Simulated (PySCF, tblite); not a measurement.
# C2H4O2: protonation, part 4 of 4

tblite 0.8.0 and PySCF 2.14.0. Atoms count from 0. Earlier steps stand in the parts before.

## 38. Protonation: PBE0-D3(BJ)/cc-pVDZ

This step combines the energies above: geometries from PBE0-D3(BJ)/def2-SVP, zero-point and thermal terms from PBE0-D3(BJ)/def2-SVP.

The job: settings as JSON, then the geometry in Å.

```
{"job": {"kind": "pa", "geom": {"xc": "PBE0", "basis": "def2-SVP", "d3": "d3bj", "grid": 1}, "hess": 1, "level": {"xc": "PBE0", "basis": "cc-pVDZ", "d3": "d3bj"}}, "charge": 0, "multiplicity": 1}
C     -0.821390    -0.129540    -0.484178
C      0.436512     0.348792     0.175910
O      0.855427     1.475099     0.159176
O      1.071504    -0.646351     0.815319
H     -1.507823    -0.535423     0.273426
H     -1.296358     0.701022    -1.017018
H     -0.589414    -0.946645    -1.182337
H      1.863422    -0.250758     1.210999
```

Output (the driver's rows laid out field by field):

```text
protonation site by site, PBE0-D3(BJ)/cc-pVDZ // PBE0-D3(BJ)/def2-SVP

row 1
  formula                 C2H5O2
  charge                  1
  multiplicity            1
  smiles                  CC(O)=[OH+]
  kept                    yes
  pieces                  1
  point_group             C1
  atom                    2
  element                 O
  electronic              837.76
  enthalpy                810.93
  free_energy             779.36
  share_gas               1.0
```

Run time: 2.6 s. Hardware: 1 thread of Arm Neoverse V1, shared host.

Energy given off on adding a proton (kJ/mol, gas phase, 298 K for the thermal columns):

```
site      product  electronic  enthalpy  free energy
  O2  CC(O)=[OH+]       837.8     810.9        779.4
```

## 39. Single point (C2H4O2): PBE0-D3(BJ)/ma-def2-SVP

Geometry: PBE0-D3(BJ)/def2-SVP.

The job: settings as JSON, then the geometry in Å.

```
{"job": {"kind": "sp", "xc": "PBE0", "basis": "ma-def2-SVP", "d3": "d3bj", "grid": 2}, "charge": 0, "multiplicity": 1}
C     -0.821390    -0.129540    -0.484178
C      0.436512     0.348792     0.175910
O      0.855427     1.475099     0.159176
O      1.071504    -0.646351     0.815319
H     -1.507823    -0.535423     0.273426
H     -1.296358     0.701022    -1.017018
H     -0.589414    -0.946645    -1.182337
H      1.863422    -0.250758     1.210999
```

What it wrote:

```text
coarse grid: 6824 points
cycle   1  E = -228.4976439313  dE =  5.854e-01  |g| = 8.465e-01  |ddm| = 2.994e+00
cycle   2  E = -228.1989340679  dE =  2.987e-01  |g| = 1.514e+00  |ddm| = 2.536e+00
cycle   3  E = -228.6255900771  dE = -4.267e-01  |g| = 2.538e-01  |ddm| = 1.885e+00
cycle   4  E = -228.6376255202  dE = -1.204e-02  |g| = 6.344e-02  |ddm| = 2.608e-01
cycle   5  E = -228.6382897437  dE = -6.642e-04  |g| = 1.834e-02  |ddm| = 5.898e-02
cycle   6  E = -228.6383679757  dE = -7.823e-05  |g| = 3.183e-03  |ddm| = 1.864e-02
cycle   7  E = -228.6383700975  dE = -2.122e-06  |g| = 6.432e-04  |ddm| = 3.968e-03
final grid: 66320 points
cycle   8  E = -228.6814240423  dE = -4.453e-06  |g| = 1.073e-02  |ddm| = 2.341e-02
cycle   9  E = -228.6813826405  dE =  4.140e-05  |g| = 1.826e-02  |ddm| = 2.412e-02
cycle  10  E = -228.6814453763  dE = -6.274e-05  |g| = 2.222e-03  |ddm| = 1.684e-02
cycle  11  E = -228.6814463372  dE = -9.609e-07  |g| = 2.195e-04  |ddm| = 1.950e-03
cycle  12  E = -228.6814463455  dE = -8.305e-09  |g| = 7.163e-05  |ddm| = 2.096e-04
converged SCF energy = -228.6814463455
```

Wall time 1.4 s (1 thread of Arm Neoverse V1, shared host).

## 40. Single point (C₂H₅O₂+): PBE0-D3(BJ)/ma-def2-SVP

Geometry: PBE0-D3(BJ)/def2-SVP.

The job: settings as JSON, then the geometry in Å.

```
{"job": {"kind": "sp", "xc": "PBE0", "basis": "ma-def2-SVP", "d3": "d3bj", "grid": 2}, "charge": 1, "multiplicity": 1}
C     -0.832182    -0.214702    -0.429793
C      0.480127     0.063765     0.169761
O      1.374368     0.808452    -0.361334
O      0.773573    -0.488039     1.275483
H     -1.546111    -0.516020     0.347259
H     -1.209273     0.646824    -0.998239
H     -0.709521    -1.065287    -1.126122
H      1.675527    -0.278085     1.593199
H      1.115869     1.217115    -1.206831
```

What it wrote:

```text
coarse grid: 7448 points
cycle   1  E = -228.8560362832  dE =  9.717e-01  |g| = 6.970e-01  |ddm| = 3.139e+00
cycle   2  E = -228.7632631971  dE =  9.277e-02  |g| = 1.014e+00  |ddm| = 1.467e+00
cycle   3  E = -228.9503815294  dE = -1.871e-01  |g| = 7.962e-02  |ddm| = 8.455e-01
cycle   4  E = -228.9514498064  dE = -1.068e-03  |g| = 3.593e-02  |ddm| = 9.248e-02
cycle   5  E = -228.9517008182  dE = -2.510e-04  |g| = 1.120e-02  |ddm| = 3.641e-02
cycle   6  E = -228.9517215762  dE = -2.076e-05  |g| = 4.042e-03  |ddm| = 1.292e-02
cycle   7  E = -228.9517248769  dE = -3.301e-06  |g| = 3.308e-04  |ddm| = 3.359e-03
final grid: 71696 points
cycle   8  E = -228.9924464526  dE = -1.367e-05  |g| = 8.206e-03  |ddm| = 2.643e-02
cycle   9  E = -228.9924320175  dE =  1.444e-05  |g| = 1.200e-02  |ddm| = 1.563e-02
cycle  10  E = -228.9924598060  dE = -2.779e-05  |g| = 6.431e-04  |ddm| = 9.193e-03
cycle  11  E = -228.9924598948  dE = -8.875e-08  |g| = 7.135e-05  |ddm| = 5.630e-04
cycle  12  E = -228.9924598960  dE = -1.259e-09  |g| = 2.230e-05  |ddm| = 1.009e-04
converged SCF energy = -228.9924598960
```

Run time: 1.6 s. Hardware: 1 thread of Arm Neoverse V1, shared host; peak memory 0.48 GiB.

## 41. Protonation: PBE0-D3(BJ)/ma-def2-SVP

This step combines the energies above: geometries from PBE0-D3(BJ)/def2-SVP, zero-point and thermal terms from PBE0-D3(BJ)/def2-SVP.

The job: settings as JSON, then the geometry in Å.

```
{"job": {"kind": "pa", "geom": {"xc": "PBE0", "basis": "def2-SVP", "d3": "d3bj", "grid": 1}, "hess": 1, "level": {"xc": "PBE0", "basis": "ma-def2-SVP", "d3": "d3bj"}}, "charge": 0, "multiplicity": 1}
C     -0.821390    -0.129540    -0.484178
C      0.436512     0.348792     0.175910
O      0.855427     1.475099     0.159176
O      1.071504    -0.646351     0.815319
H     -1.507823    -0.535423     0.273426
H     -1.296358     0.701022    -1.017018
H     -0.589414    -0.946645    -1.182337
H      1.863422    -0.250758     1.210999
```

Output (the driver's rows laid out field by field):

```text
protonation site by site, PBE0-D3(BJ)/ma-def2-SVP // PBE0-D3(BJ)/def2-SVP

row 1
  formula                 C2H5O2
  charge                  1
  multiplicity            1
  smiles                  CC(O)=[OH+]
  kept                    yes
  pieces                  1
  point_group             C1
  atom                    2
  element                 O
  electronic              816.57
  enthalpy                789.74
  free_energy             758.17
  share_gas               1.0
```

It took 3 s on 1 thread of Arm Neoverse V1, shared host; peak memory 0.48 GiB.

Energy given off on adding a proton (kJ/mol, gas phase, 298 K for the thermal columns):

```
site      product  electronic  enthalpy  free energy
  O2  CC(O)=[OH+]       816.6     789.7        758.2
```

## 42. Single point (C2H4O2): BHandHLYP/def2-TZVP

Geometry: PBE0-D3(BJ)/def2-SVP.

The job: settings as JSON, then the geometry in Å.

```
{"job": {"kind": "sp", "xc": "BHandHLYP", "basis": "def2-TZVP", "grid": 2}, "charge": 0, "multiplicity": 1}
C     -0.821390    -0.129540    -0.484178
C      0.436512     0.348792     0.175910
O      0.855427     1.475099     0.159176
O      1.071504    -0.646351     0.815319
H     -1.507823    -0.535423     0.273426
H     -1.296358     0.701022    -1.017018
H     -0.589414    -0.946645    -1.182337
H      1.863422    -0.250758     1.210999
```

What it wrote:

```text
coarse grid: 6824 points
cycle   1  E = -228.9149067373  dE =  6.620e-01  |g| = 8.851e-01  |ddm| = 2.064e+00
cycle   2  E = -228.8151831015  dE =  9.972e-02  |g| = 1.198e+00  |ddm| = 1.372e+00
cycle   3  E = -229.0567966392  dE = -2.416e-01  |g| = 1.428e-01  |ddm| = 9.074e-01
cycle   4  E = -229.0600116544  dE = -3.215e-03  |g| = 5.724e-02  |ddm| = 9.868e-02
cycle   5  E = -229.0605643862  dE = -5.527e-04  |g| = 1.006e-02  |ddm| = 4.200e-02
cycle   6  E = -229.0605885763  dE = -2.419e-05  |g| = 2.996e-03  |ddm| = 7.808e-03
cycle   7  E = -229.0605912320  dE = -2.656e-06  |g| = 8.175e-04  |ddm| = 4.249e-03
final grid: 66320 points
cycle   8  E = -229.0592834693  dE = -1.658e-05  |g| = 2.636e-03  |ddm| = 2.044e-02
cycle   9  E = -229.0592834574  dE =  1.194e-08  |g| = 2.828e-03  |ddm| = 2.983e-03
cycle  10  E = -229.0592849837  dE = -1.526e-06  |g| = 5.575e-04  |ddm| = 1.724e-03
cycle  11  E = -229.0592850369  dE = -5.320e-08  |g| = 1.881e-04  |ddm| = 4.073e-04
cycle  12  E = -229.0592850445  dE = -7.571e-09  |g| = 4.250e-05  |ddm| = 2.008e-04
converged SCF energy = -229.0592850445
```

Wall time 2.7 s (1 thread of Arm Neoverse V1, shared host); peak memory 0.55 GiB.

## 43. Single point (C2H5O2+): BHandHLYP/def2-TZVP

Geometry: PBE0-D3(BJ)/def2-SVP.

The job: settings as JSON, then the geometry in Å.

```
{"job": {"kind": "sp", "xc": "BHandHLYP", "basis": "def2-TZVP", "grid": 2}, "charge": 1, "multiplicity": 1}
C     -0.832182    -0.214702    -0.429793
C      0.480127     0.063765     0.169761
O      1.374368     0.808452    -0.361334
O      0.773573    -0.488039     1.275483
H     -1.546111    -0.516020     0.347259
H     -1.209273     0.646824    -0.998239
H     -0.709521    -1.065287    -1.126122
H      1.675527    -0.278085     1.593199
H      1.115869     1.217115    -1.206831
```

What it wrote:

```text
coarse grid: 7448 points
cycle   1  E = -229.2731009082  dE =  1.081e+00  |g| = 7.374e-01  |ddm| = 2.082e+00
cycle   2  E = -229.2658384244  dE =  7.262e-03  |g| = 8.134e-01  |ddm| = 7.511e-01
cycle   3  E = -229.3767584660  dE = -1.109e-01  |g| = 6.052e-02  |ddm| = 3.644e-01
cycle   4  E = -229.3773526835  dE = -5.942e-04  |g| = 2.260e-02  |ddm| = 4.191e-02
cycle   5  E = -229.3774478289  dE = -9.515e-05  |g| = 6.121e-03  |ddm| = 1.683e-02
cycle   6  E = -229.3774542979  dE = -6.469e-06  |g| = 2.403e-03  |ddm| = 4.487e-03
final grid: 71696 points
cycle   7  E = -229.3741729554  dE = -1.812e-05  |g| = 3.771e-03  |ddm| = 1.826e-02
cycle   8  E = -229.3741723668  dE =  5.886e-07  |g| = 4.335e-03  |ddm| = 3.963e-03
cycle   9  E = -229.3741754566  dE = -3.090e-06  |g| = 4.288e-04  |ddm| = 2.114e-03
cycle  10  E = -229.3741754892  dE = -3.254e-08  |g| = 1.419e-04  |ddm| = 2.894e-04
cycle  11  E = -229.3741754938  dE = -4.680e-09  |g| = 2.127e-05  |ddm| = 9.998e-05
converged SCF energy = -229.3741754938
```

Run time: 3.1 s. Hardware: 1 thread of Arm Neoverse V1, shared host; peak memory 0.56 GiB.

## 44. Protonation: BHandHLYP/def2-TZVP

This step combines the energies above: geometries from PBE0-D3(BJ)/def2-SVP, zero-point and thermal terms from PBE0-D3(BJ)/def2-SVP.

The job: settings as JSON, then the geometry in Å.

```
{"job": {"kind": "pa", "geom": {"xc": "PBE0", "basis": "def2-SVP", "d3": "d3bj", "grid": 1}, "hess": 1, "level": {"xc": "BHandHLYP", "basis": "def2-TZVP"}}, "charge": 0, "multiplicity": 1}
C     -0.821390    -0.129540    -0.484178
C      0.436512     0.348792     0.175910
O      0.855427     1.475099     0.159176
O      1.071504    -0.646351     0.815319
H     -1.507823    -0.535423     0.273426
H     -1.296358     0.701022    -1.017018
H     -0.589414    -0.946645    -1.182337
H      1.863422    -0.250758     1.210999
```

Output (the driver's rows laid out field by field):

```text
protonation site by site, BHandHLYP/def2-TZVP // PBE0-D3(BJ)/def2-SVP

row 1
  formula                 C2H5O2
  charge                  1
  multiplicity            1
  smiles                  CC(O)=[OH+]
  kept                    yes
  pieces                  1
  point_group             C1
  atom                    2
  element                 O
  electronic              826.74
  enthalpy                799.92
  free_energy             768.35
  share_gas               1.0
```

Run time: 5.8 s. Hardware: 1 thread of Arm Neoverse V1, shared host; peak memory 0.56 GiB.

Energy given off on adding a proton (kJ/mol, gas phase, 298 K for the thermal columns):

```csv
site,product,electronic,enthalpy,free energy
O2,CC(O)=[OH+],826.7,799.9,768.4
```

## 45. Summary of results

This closing draws on all 4 parts.

| quantity | value |
| --- | --- |
| strongest single infrared mode (GFN2-xTB) | 1799 cm⁻¹, 502 km/mol |
| zero-point energy (GFN2-xTB) | 37.4 kcal/mol |
| point group | Cs |
| rotational constants (main isotopes) | 11.48, 9.52, 5.38 GHz |
| proton affinity (−ΔH), O2 (PBE0-D3(BJ)/def2-TZVP) | 800.8 kJ/mol |
| proton affinity (−ΔH), O2 (TPSSh-D3(BJ)/def2-TZVP) | 802.7 kJ/mol |
| proton affinity (−ΔH), O2 (PBE0-D3(BJ)/def2-TZVPP) | 804.6 kJ/mol |
| proton affinity (−ΔH), O2 (BP86-D3(BJ)/def2-TZVP) | 794.1 kJ/mol |
| proton affinity (−ΔH), O2 (PBE0-D3(BJ)/6-311++G(2d,2p)) | 799.1 kJ/mol |
| proton affinity (−ΔH), O2 (PBE0-D3(BJ)/pcseg-2) | 802.0 kJ/mol |
| proton affinity (−ΔH), O2 (PBE0-D3(BJ)/def2-SVP) | 807.5 kJ/mol |
| proton affinity (−ΔH), O2 (B3LYP-D3(BJ)/def2-TZVP) | 794.9 kJ/mol |
| proton affinity (−ΔH), O2 (PBE0-D3(BJ)/cc-pVDZ) | 810.9 kJ/mol |
| proton affinity (−ΔH), O2 (PBE0-D3(BJ)/ma-def2-SVP) | 789.7 kJ/mol |
| proton affinity (−ΔH), O2 (BHandHLYP/def2-TZVP) | 799.9 kJ/mol |

In words: The lowest mode is imaginary (35i cm⁻¹), so the xTB geometry is not a minimum. The strongest single mode, at 1799 cm⁻¹, moves mainly C1 and O2. GFN2-xTB is a fitted tight-binding method: band positions and strengths are rough. Its intensities can rank the bands wrongly. Over 12 steps the energy fell by 0.037 eV; of the close pairs, C0–H6 changed most, 1.085 to 1.099 Å (PBE0/def2-SVP). The proton affinity (−ΔH) at O2 is 800.8 kJ/mol at PBE0-D3(BJ)/def2-TZVP; zero-point and thermal terms move it by -26.8 kJ/mol from the electronic value.
